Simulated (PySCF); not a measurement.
# SiH3F (SiFH3) at CISD/STO-6G

Aim: the energy change on altering one bond length of SiH3F (SiFH3) at CISD/STO-6G, from 2 runs. 

The results are computed with PySCF 2.14.0.

10 further runs of the same task are left out: 1 that didn't finish, 9 set aside as unsound or not needed.

## Step 1: The structure to begin with

The species is SiH3F (5 atoms), meant as a singlet with charge 0. SMILES: `[H][Si]([H])([H])F`. The coordinates come from a GFN2-xTB relaxation.

Bond lengths: Si1–F2 1.606 Å, Si1–H3 1.454 Å, Si1–H4 1.454 Å, Si1–H5 1.454 Å. Angles: F2–Si1–H3 105.1°, F2–Si1–H4 105.2°, F2–Si1–H5 105.1°, H3–Si1–H4 113.4°, H3–Si1–H5 113.5°, H4–Si1–H5 113.4°.

## Step 2: The energy at CISD/STO-6G

File input.py:

```python
# SiFH3
from pyscf import gto, scf, ci

mol = gto.M(
    atom='''
Si  -0.000700   0.001210  -0.093590
F    0.010860  -0.019140   1.511980
H    1.400270   0.011030  -0.482220
H   -0.709280   1.218920  -0.453380
H   -0.701150  -1.212020  -0.482790
''',
    max_memory=1860,
    basis='sto-6g',
    verbose=4,
    spin=0,
)

calc0 = scf.RHF(mol)
calc0.conv_tol = 1e-10
calc0.kernel()
if not calc0.converged:
    calc0 = calc0.newton().run(calc0.mo_coeff, calc0.mo_occ)

cisd = ci.CISD(calc0, frozen=6)
cisd.kernel()
e_final = cisd.e_tot
print(f'total energy: {e_final:.8f} hartree')
```

The run is started by

```sh
$ OMP_NUM_THREADS=1 python input.py
```

The log of the run:

```text
PySCF version 2.14.0

[INPUT] num. atoms = 5
[INPUT] num. electrons = 26
[INPUT] charge = 0
[INPUT] spin (= nelec alpha-beta = 2S) = 0
[INPUT] symmetry False subgroup None
[INPUT] Mole.unit = angstrom
[INPUT] Symbol           X                Y                Z      unit          X                Y                Z       unit  Magmom
[INPUT]  1 Si    -0.000700000000   0.001210000000  -0.093590000000 AA   -0.001322808287   0.002286568611  -0.176859467998 Bohr   0.0
[INPUT]  2 F      0.010860000000  -0.019140000000   1.511980000000 AA    0.020522425713  -0.036169358024   2.857228105820 Bohr   0.0
[INPUT]  3 H      1.400270000000   0.011030000000  -0.482220000000 AA    2.646126800445   0.020843679154  -0.911263731788 Bohr   0.0
[INPUT]  4 H     -0.709280000000   1.218920000000  -0.453380000000 AA   -1.340344945632   2.303424967755  -0.856764030355 Bohr   0.0
[INPUT]  5 H     -0.701150000000  -1.212020000000  -0.482790000000 AA   -1.324981472239  -2.290385857495  -0.912340875679 Bohr   0.0

nuclear repulsion = 63.339569047753
number of shells = 11
number of NR pGTOs = 102
number of NR cGTOs = 17
basis = sto-6g
ecp = {}

******** <class 'pyscf.scf.hf.RHF'> ********
method = RHF
initial guess = minao
damping factor = 0
level_shift factor = 0
DIIS = <class 'pyscf.scf.diis.CDIIS'>
diis_start_cycle = 1
diis_space = 8
diis_damp = 0
SCF conv_tol = 1e-10
SCF conv_tol_grad = None
SCF max_cycles = 50
direct_scf = True
direct_scf_tol = 1e-13
Set gradient conv threshold to 1e-05
Initial guess from minao.
init E= -388.247294522221
  HOMO = -0.389290383319594  LUMO = 0.30647800608727  gap/eV = 18.93282
cycle= 1 E= -388.557312822339  delta_E= -0.31  |g|= 0.31  |ddm|=  2.2
  HOMO = -0.282207688341404  LUMO = 0.433946646023048  gap/eV = 19.48755
cycle= 2 E= -388.608220122683  delta_E= -0.0509  |g|= 0.0576  |ddm|= 0.662
  HOMO = -0.382004544293959  LUMO = 0.465524908528574  gap/eV = 23.06245
cycle= 3 E= -388.609889497752  delta_E= -0.00167  |g|= 0.0181  |ddm|= 0.108
  HOMO = -0.387113104238272  LUMO = 0.466739499308396  gap/eV = 23.23451
cycle= 4 E= -388.61014511978  delta_E= -0.000256  |g|= 0.00219  |ddm|= 0.0564
  HOMO = -0.38725356125192  LUMO = 0.466892550162118  gap/eV = 23.24250
cycle= 5 E= -388.610148502597  delta_E= -3.38e-06  |g|= 0.000248  |ddm|= 0.00648
  HOMO = -0.387404943470602  LUMO = 0.466882821085617  gap/eV = 23.24635
cycle= 6 E= -388.610148539237  delta_E= -3.66e-08  |g|= 1.15e-05  |ddm|= 0.000641
  HOMO = -0.387405093740066  LUMO = 0.466882115051335  gap/eV = 23.24634
cycle= 7 E= -388.610148539289  delta_E= -5.24e-11  |g|= 9.27e-07  |ddm|= 2.03e-05
  HOMO = -0.387405349154325  LUMO = 0.466882316496295  gap/eV = 23.24635
Extra cycle  E= -388.61014853929  delta_E= -3.41e-13  |g|= 1.93e-07  |ddm|= 1.87e-06
converged SCF energy = -388.61014853929

******** <class 'pyscf.ci.cisd.RCISD'> ********
CISD nocc = 7, nmo = 11
frozen orbitals 6
max_cycle = 50
direct = 0
conv_tol = 1e-09
max_cycle = 50
max_space = 12
lindep = 0
nroots = 1
Init t2, MP2 energy = -0.0538412261638886
RCISD converged
E(RCISD) = -388.6833900168228  E_corr = -0.07324147753300692
total energy: -388.68339002 hartree
```

It took 0.82 s on 1 thread of Arm Neoverse V1, shared host; peak memory 0.1 GiB.

## Step 3: The distorted shape at the same level

File calc.py:

```python
from pyscf import gto, ci

mol = gto.M(
    atom='''
Si     1.260100     2.185007     0.606964
F      1.271660     2.164657     2.212534
H      2.661070     2.194827     0.218334
H      0.551520     3.402717     0.247174
H     -0.701150    -1.212020    -0.482790
''',
    max_memory=1860,
    verbose=3,
    spin=0,
    basis='sto-6g',
)

mf = mol.RHF()
mf.conv_tol = 1e-10
mf.kernel()
if not mf.converged:
    mf = mf.newton().run(mf.mo_coeff, mf.mo_occ)

cisd = ci.CISD(mf, frozen=6)
cisd.kernel()
e_tot = cisd.e_tot
print('E(%s) = %.9f' % ('CISD', e_tot))
```

The run is started by

```sh
$ OMP_NUM_THREADS=1 python calc.py
```

The log of the run:

```text
converged SCF energy = -388.219657649946
E(RCISD) = -388.4716792473972  E_corr = -0.2520215974515289
E(CISD) = -388.471679247
```

It took 0.97 s on 1 thread of Arm Neoverse V1, shared host; peak memory 0.12 GiB.

## Step 4: Results

At CISD/STO-6G, 6 core orbitals frozen:

```
                                                          quantity          value
                                         first shape: total energy  -388.68339 Eh
                 first shape: dipole moment (Hartree–Fock density)         1.46 D
                  first shape: HOMO energy (Hartree–Fock orbitals)      -10.54 eV
                  first shape: LUMO energy (Hartree–Fock orbitals)       12.70 eV
                first shape: HOMO–LUMO gap (Hartree–Fock orbitals)       23.25 eV
          first shape: correlation energy (6 core orbitals frozen)      -73.2 mEh
                                     distorted shape: total energy  -388.47168 Eh
             distorted shape: dipole moment (Hartree–Fock density)         2.39 D
              distorted shape: HOMO energy (Hartree–Fock orbitals)       -3.17 eV
              distorted shape: LUMO energy (Hartree–Fock orbitals)        1.01 eV
            distorted shape: HOMO–LUMO gap (Hartree–Fock orbitals)        4.18 eV
      distorted shape: correlation energy (6 core orbitals frozen)     -252.0 mEh
energy change with the Si1–H5 bond stretched from 1.454 to 4.071 Å       5.761 eV
```

**Reading.** One bond (distorted shape) is far stretched, which a spin-restricted single reference describes badly; a broken-symmetry solution may lie lower. With the Si1–H5 bond stretched from 1.454 to 4.071 Å the energy rises by 5.76 eV (133 kcal/mol). The first shape isn't relaxed at this level, so the change isn't measured from a minimum. A restricted reference can't describe the breaking bond well at this length. The minimal basis adds a large error of its own. Mulliken charges (first shape) of the mean-field density run from -0.36 on F2 to +0.87 on Si1.
